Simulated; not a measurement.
We consider wurtzite ZnSe (metastable phase), described by PBE-D4 (PAW).

Numerical settings: plane-wave cutoff 520 eV, 12×12×6 k mesh (along the axes of the cell as run), Fermi–Dirac smearing 0.01 eV, scalar-relativistic PAW data made under PBE.

Shape and atoms are relaxed at each volume.

The direct gap at Γ against volume; x = 100 ln(V/22.677 Å³). One gap is withheld.

```csv
V (Å³/atom),x,gap (eV)
21.770,-4.08,?
22.223,-2.02,1.425
22.677,0.00,1.343
23.130,1.98,1.264
23.584,3.92,1.187
```

### Question
Fit a straight line to the rows shown, give the volume deformation potential and predict the withheld gap.

### Answer
Means of the 4 rows: x̄ = 0.970, ȳ = 1.3048 eV. Σ(x − x̄)(y − ȳ) = -0.7852 and Σ(x − x̄)² = 19.604, so the slope is -0.0401 eV per unit of x, and dE_g/d ln V = -4.0 eV. At x = -4.08: 1.3048 + (-0.0401) × (-4.08 − (0.970)) = 1.507 eV. The run gives 1.509 eV, 0.002 eV above the line.

Spin–orbit coupling is not included.

Note: the bulk modulus comes from volumes at which shape and atoms were relaxed.
